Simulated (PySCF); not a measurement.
## What the low excited states add to the polarisability

C4H9P.
SMILES: `CC1CPC1`

Level of theory: TDDFT PBE0/def2-SVPD, vertical, gas phase, core orbitals frozen in the response in PySCF. The structure is a single GFN2-xTB conformer in the gas phase; no vibrational or solvent corrections.

Computed singlets:

```csv
state,E (eV),f
S1,5.86,0.048
S2,6.07,0.027
S3,6.79,0.085
S4,7.08,0.036
S5,7.26,0.0080
S6,7.76,0.0047
S7,7.82,0.0039
S8,7.89,0.032
```

Question: Build the mean polarisability up from these states and compare it with the full response value.

Answer: Each state adds f / ΔE² (ΔE in hartree, 27.2114 eV).

```
state  f/ΔE² (au)  running sum (au)  running share of α (%)
   S1        1.04              1.04                     1.4
   S2        0.55              1.59                     2.2
   S3        1.36              2.95                     4.1
   S4        0.53              3.47                     4.8
   S5        0.11              3.58                     5.0
   S6        0.06              3.64                     5.1
   S7        0.05              3.69                     5.1
   S8        0.38              4.07                     5.7
```

The full response gives 72.00 au (10.67 Å³), so 67.9 au comes from the higher roots of the same equations.

Question: By how much does the contribution of these states grow at 1064 nm?

Answer: With ω = 0.0428 hartree each state's term in the mean polarisability goes from f / ΔE² to f / (ΔE² − ω²); the sum over all 8 states goes from 4.07 to 4.21 au, a rise of 0.13 au.

The largest single term belongs to S3, which also has the largest f.

A one-level model with all 30 active electrons at a single energy would need ΔE = √(N/α) = 17.6 eV to give this α, against S1 at 5.86 eV.

The run took 15 s on Arm Neoverse V2, one thread, no GPU, shared host with 32 logical CPUs at a one-minute load of 16, and the process peaked at 0.66 GiB of memory.
